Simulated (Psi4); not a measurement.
**Si3H8 (trisilane): B2PLYP/6-31G(d) (density fitting for correlation, spherical functions)**

What is the vertical singlet–triplet gap of Si3H8 (trisilane) at B2PLYP/6-31G* (density fitting for correlation, spherical functions)? 

The calculation is run with Psi4 1.11.

**1. The structure to begin with**

Si3H8: 11 atoms, total charge 0, spin state singlet. As SMILES, `[SiH3][SiH2][SiH3]`. The shape is that of a PBE0-D4/def2-TZVP optimisation.

Bond lengths: Si1–Si2 2.338 Å, Si2–Si3 2.338 Å, Si1–H4 1.488 Å, Si1–H5 1.488 Å, Si1–H6 1.488 Å, Si2–H7 1.490 Å, Si2–H8 1.490 Å, Si3–H9 1.488 Å, Si3–H10 1.488 Å, Si3–H11 1.488 Å. Some angles: Si1–Si2–Si3 110.4°, Si1–Si2–H7 109.6°, Si1–Si2–H8 109.6°, Si3–Si2–H7 109.6°, Si3–Si2–H8 109.6°, Si2–Si1–H4 111.2°, Si2–Si1–H5 109.8°, Si2–Si1–H6 109.8°, Si2–Si3–H9 109.8°, Si2–Si3–H10 109.8°.

**2. The energy at B2PLYP/6-31G(d) (density fitting for correlation, spherical functions)**

run.py

```python
import numpy as np
from ase.calculators.psi4 import Psi4
from ase import Atoms

atoms = Atoms(['Si', 'Si', 'Si', 'H', 'H', 'H', 'H', 'H', 'H', 'H', 'H'], positions=[
    [-1.292570, 1.366730, -0.525270],
    [-0.462570, -0.807300, -0.296320],
    [1.631930, -0.774400, 0.742750],
    [-2.625850, 1.367720, -1.185120],
    [-0.354030, 2.180440, -1.344070],
    [-1.422540, 2.000090, 0.814640],
    [-0.343400, -1.440160, -1.640160],
    [-1.410380, -1.620800, 0.516390],
    [1.515950, -0.154940, 2.090430],
    [2.583820, 0.031780, -0.068050],
    [2.179610, -2.149160, 0.894770],
])
calc = Psi4(atoms=atoms, method='b2plyp', basis='6-31G*', memory='2200MB', num_threads=1, charge=0, multiplicity=1, label='h8si3', reference='rks')
calc.psi4.set_options({'puream': True, 'e_convergence': 1e-09, 'd_convergence': 1e-08, 'scf_type': 'pk', 'dft_radial_points': 99, 'dft_spherical_points': 590, 'num_frozen_docc': 15})
atoms.calc = calc

print(f'energy: {atoms.get_potential_energy():.6f} eV')
```

On the command line:

```bash
$ python run.py
```

h8si3.dat:

```text
[...]
  Running in c1 symmetry.
[...]
  Nuclear repulsion =  193.117837117706443
[...]
  Multiplicity = 1
[...]
  Nalpha       = 25
  Nbeta        = 25
[...]
    Number of basis functions: 70
[...]
   @RKS iter   1:  -872.66553590022556   -6.95905e-01   2.66420e-03 ADIIS/DIIS
[...]
   @RKS iter   9:  -872.70177051627513   -6.25278e-12   2.86963e-09 DIIS
[...]
    Orbital Energies [Eh]
    ---------------------
    Doubly Occupied:
       1A    -67.217002     2A    -67.216993     3A    -67.212099
       4A     -5.626651     5A     -5.626638     6A     -5.622651
       7A     -3.879190     8A     -3.879186     9A     -3.879173
      10A     -3.879168    11A     -3.879022    12A     -3.879009
      13A     -3.875204    14A     -3.874984    15A     -3.874898
      16A     -0.660395    17A     -0.612699    18A     -0.557547
      19A     -0.429294    20A     -0.416993    21A     -0.406930
      22A     -0.406331    23A     -0.392228    24A     -0.356100
      25A     -0.325544
[...]
  @RKS Final Energy:  -872.70177051627513
   => Energetics <=
    Nuclear Repulsion Energy =            193.1178371177064435
    One-Electron Energy =               -1593.2507357930667240
    Two-Electron Energy =                 558.8012254415502866
    DFT Exchange-Correlation Energy =     -31.3700972824650890
    Empirical Dispersion Energy =           0.0000000000000000
    VV10 Nonlocal Energy =                  0.0000000000000000
    Total Energy =                       -872.7017705162751326
[...]
 Multipole Moments:
 ------------------------------------------------------------------------------------
     Multipole            Electronic (a.u.)      Nuclear  (a.u.)        Total (a.u.)
 ------------------------------------------------------------------------------------
 L = 1.  Multiply by 2.5417464519 to convert [e a0] to [Debye]
 Dipole X            :         -0.4034224            0.3860525           -0.0173699
 Dipole Y            :         -0.7038883            0.6736078           -0.0302805
 Dipole Z            :         -0.2581104            0.2470364           -0.0110740
 Magnitude           :                                                    0.0366232
[...]
```

On the terminal:

```text
energy: -23749.649908 eV
```

Wall time 16 s (1 thread of Intel Xeon Platinum 8259CL at 2.50GHz (Skylake/Cascade Lake), shared host); peak memory 1.3 GiB.

**3. The triplet**

input.json

```json
{
  "schema_name": "qcschema_input",
  "schema_version": 1,
  "molecule": {
    "schema_name": "qcschema_molecule",
    "schema_version": 2,
    "symbols": ["Si", "Si", "Si", "H", "H", "H", "H", "H", "H", "H", "H"],
    "geometry": [-2.4426033, 2.58274539, -0.99261644, -0.87413061, -1.5255759, -0.55996365, 3.08390075, -1.46340391, 1.40359408, -4.96213734, 2.58461622, -2.23955222, -0.66901974, 4.12043443, -2.53992419, -2.688211, 3.77962232, 1.53944649, -0.64893195, -2.72150798, -3.0994532, -2.66523193, -3.0628681, 0.97583567, 2.86473032, -0.29279417, 3.95034018, 4.88271216, 0.0600555, -0.12859586, 4.11886596, -4.0613238, 1.69087024],
    "molecular_charge": 0,
    "molecular_multiplicity": 3,
    "fix_symmetry": "c1"
  },
  "driver": "energy",
  "model": {
    "method": "b2plyp",
    "basis": "6-31G*"
  },
  "keywords": {
    "reference": "uks",
    "puream": true,
    "e_convergence": 1e-09,
    "d_convergence": 1e-08,
    "scf_type": "pk",
    "dft_radial_points": 99,
    "dft_spherical_points": 590,
    "num_frozen_docc": 15,
    "maxiter": 100
  }
}
```

On the command line:

```bash
$ psi4 --qcschema input.json -n 1 --memory 2200MB
```

stdout:

```text
[...]
  Running in c1 symmetry.
[...]
  Nuclear repulsion =  193.117837226625369
[...]
  Multiplicity = 3
[...]
  Nalpha       = 26
  Nbeta        = 24
[...]
    Number of basis functions: 70
[...]
   @UKS iter   1:  -872.42912224421434   -4.59492e-01   2.44997e-03 DIIS/ADIIS
[...]
   @UKS iter  15:  -872.46465813257953   -6.25278e-12   6.89430e-09 DIIS
[...]
   @S^2 Observed:                2.006417184E+00
[...]
    Orbital Energies [Eh]
    ---------------------
    Alpha Occupied:
       1A    -67.248961     2A    -67.236885     3A    -67.236875
       4A     -5.657465     5A     -5.645516     6A     -5.645504
       7A     -3.915845     8A     -3.907463     9A     -3.907332
      10A     -3.901897    11A     -3.901892    12A     -3.896176
      13A     -3.896175    14A     -3.896136    15A     -3.896131
      16A     -0.697682    17A     -0.636611    18A     -0.577994
      19A     -0.445819    20A     -0.435954    21A     -0.421832
      22A     -0.417014    23A     -0.405663    24A     -0.386648
      25A     -0.381242    26A     -0.087420
    Alpha Virtual:
[...]
  @UKS Final Energy:  -872.46465813257953
   => Energetics <=
    Nuclear Repulsion Energy =            193.1178372266253689
    One-Electron Energy =               -1592.1249119091589819
    Two-Electron Energy =                 557.8914592017230234
    DFT Exchange-Correlation Energy =     -31.3490426517689293
    Empirical Dispersion Energy =           0.0000000000000000
    VV10 Nonlocal Energy =                  0.0000000000000000
    Total Energy =                       -872.4646581325795296
[...]
 Multipole Moments:
 ------------------------------------------------------------------------------------
     Multipole            Electronic (a.u.)      Nuclear  (a.u.)        Total (a.u.)
 ------------------------------------------------------------------------------------
 L = 1.  Multiply by 2.5417464519 to convert [e a0] to [Debye]
 Dipole X            :         -0.3914268            0.3860525           -0.0053743
 Dipole Y            :         -0.6830894            0.6736078           -0.0094816
 Dipole Z            :         -0.2507143            0.2470364           -0.0036780
 Magnitude           :                                                    0.0115026
[...]
```

The result, in JSON:

```text
{
 "driver": "energy",
 "model": {
  "method": "b2plyp",
  "basis": "6-31G*"
 },
 "success": true,
 "return_result": -872.5480590487383,
 "properties": {
  "calcinfo_nbasis": 70,
  "calcinfo_nmo": 70,
  "calcinfo_nalpha": 26,
  "calcinfo_nbeta": 24,
  "calcinfo_natom": 11,
  "nuclear_repulsion_energy": 193.11783722662537,
  "return_energy": -872.5480590487383,
  "scf_one_electron_energy": -1592.124911909159,
  "scf_two_electron_energy": 557.891459201723,
  "scf_xc_energy": -31.34904265176893,
  "scf_dipole_moment": [-0.005374303294605198, -0.009481572382228576, -0.003677958134642334],
  "scf_total_energy": -872.4646581325795,
  "scf_iterations": 15
 }
}
```

Wall time 35 s (1 thread of Intel Xeon Platinum 8259CL at 2.50GHz (Skylake/Cascade Lake), shared host); peak memory 1.3 GiB.

**4. Summary of results**

At B2PLYP/6-31G* (density fitting for correlation, spherical functions), 15 core orbitals frozen:

```
                                                         quantity          value
                                            singlet: total energy  -872.78354 Eh
                       singlet: HOMO energy (SCF part's orbitals)       -8.86 eV
                       singlet: LUMO energy (SCF part's orbitals)        1.36 eV
                     singlet: HOMO–LUMO gap (SCF part's orbitals)       10.22 eV
                                            triplet: total energy  -872.54806 Eh
triplet: HOMO energy (SCF part's orbitals) (highest over α and β)       -2.38 eV
                                                    triplet: ⟨S²⟩          2.006
                 vertical energy of the triplet above the singlet       6.408 eV
```

**Reading.** At this shape the triplet lies 6.41 eV (618 kJ/mol) above the singlet.
